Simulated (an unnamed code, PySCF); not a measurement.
Pulling on the B1–H2 bond in BH (multiplicity 1 held). Energies count from the point at 1.233 Å.


R- and RO- levels are restricted; in cc, def2 and unpolarised 6-31G sets they are followed outwards from rest. U- levels take the lowest unrestricted solution at each point, which mixes spins at long bonds. Curves can end on different states.

Frozen-core correlation. Rows in 6-31G* carry no dispersion term and start afresh at each structure (6-31G* with six Cartesian d functions). MP2/6-31G* freezes PySCF's default core.

The values were computed with the unnamed code; PySCF for 6-31G* rows.

### Question
One of these levels gives 115.46 kcal/mol for the energy at R = 4.932 Å. Which one is it?
A) R-MP2/6-31G*
B) R-MP2/cc-pVTZ
C) U-MP2/cc-pVTZ
D) U-B3LYP/cc-pVTZ

### Answer
B, R-MP2/cc-pVTZ. The others give 83.70 (U-B3LYP/cc-pVTZ), 99.26 (R-MP2/6-31G*), 76.11 (U-MP2/cc-pVTZ)

Doubts at one or more of the structures used: a spin-contaminated determinant (U-B3LYP/cc-pVTZ, U-MP2/cc-pVTZ); a restricted determinant that unrestricted orbitals would lower (R-MP2/6-31G*, R-MP2/cc-pVTZ).
